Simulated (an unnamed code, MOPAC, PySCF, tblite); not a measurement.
Scan of H2Si, triplet (an excited state: the ground state is a singlet): symmetric bend, bond length relaxed. Scanned: H-Si-H angle. Other coordinates (Si-H bond length) were minimised at PBE0/def2-TZVP.

- GFN2-xTB, 300 K electronic temperature (tblite)
- PM7, unrestricted, heats of formation (MOPAC)
- UMP2/6-31G* = unrestricted MP2 (frozen core)/6-31G*, spherical d (PySCF 2.14.0)
- CCSD(T)/aug-cc-pVQZ = CCSD(T) on UHF/aug-cc-pVQZ, frozen core in the unnamed code

Energies relative to the lowest point of each profile, in kcal/mol; the last columns give the difference from CCSD(T):

```csv
a / °,GFN2-xTB,PM7,UMP2/6-31G*,CCSD(T)/aug-cc-pVQZ,GFN2-xTB − CCSD(T)/aug-cc-pVQZ,PM7 − CCSD(T)/aug-cc-pVQZ,UMP2/6-31G* − CCSD(T)/aug-cc-pVQZ
180,12.1,0.0,26.5,24.1,-12.0,-24.1,2.3
169.60,10.6,0.2,23.0,21.1,-10.5,-20.9,1.9
161.60,8.0,0.5,17.7,16.4,-8.4,-15.9,1.4
153.60,5.3,0.8,12.4,11.5,-6.2,-10.6,0.9
145.60,3.0,1.1,7.6,7.1,-4.1,-5.9,0.6
137.60,1.3,1.7,3.9,3.6,-2.3,-1.9,0.3
129.60,0.3,2.6,1.3,1.2,-0.9,1.4,0.1
121.60,0.0,4.1,0.0,0.0,0.0,4.1,0.0
113.60,0.5,6.3,0.1,0.1,0.4,6.2,0.0
105.60,2.0,9.4,1.8,1.7,0.2,7.7,0.1
97.60,4.6,13.5,5.2,4.9,-0.3,8.6,0.4
89.60,8.9,18.5,10.5,9.8,-0.9,8.7,0.7
81.60,15.4,24.5,17.9,16.6,-1.2,7.9,1.3
73.60,24.9,—,27.5,25.5,-0.6,—,2.0
65.60,38.7,—,39.7,36.6,2.0,—,3.1
```

GFN2-xTB is furthest from CCSD(T)/aug-cc-pVQZ at 180 (-12.0 kcal/mol, below); its mean absolute difference over the points is 3.3 kcal/mol.

PM7 is furthest from CCSD(T)/aug-cc-pVQZ at 180 (-24.1 kcal/mol, below); its mean absolute difference over the points is 9.5 kcal/mol.

UMP2/6-31G* is furthest from CCSD(T)/aug-cc-pVQZ at 65.60 (3.1 kcal/mol, above); its mean absolute difference over the points is 1.0 kcal/mol.

A dash means that the run gave no value there, or that the column was ended at a point which the program doubted or which failed a test of continuity chosen for this set; such a test can also cut sound points.

The scan ran from 180.0 to 60.0; beyond the range shown the relaxed coordinates jump or full CI changes its symmetry label.
